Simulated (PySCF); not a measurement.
Gas-phase reaction: 2 C2HF3 ⇌ C2F4 + CH2CF2

Method: PySCF energies plus ideal-gas RRHO corrections (1 bar). † marks an energy on the PBE0/def2-TZVP geometry and frequencies. All species are closed-shell singlets. B3LYP is the form with VWN-RPA correlation.

LDA/def2-TZVP† gives ΔH°(298 K) = -36 kJ.

Task: What do PBE0/def2-SVP†, B3LYP/def2-TZVP†, M06-2X/def2-TZVP† give?

Result: PBE0/def2-SVP†: -36 kJ; B3LYP/def2-TZVP†: -27 kJ; M06-2X/def2-TZVP†: -30 kJ. For scale, ΔH°(298 K) is -36 kJ at this level, -30 kJ at ωB97M-V/def2-TZVP†, and runs from -36 to -6 kJ over the 20 levels computed.
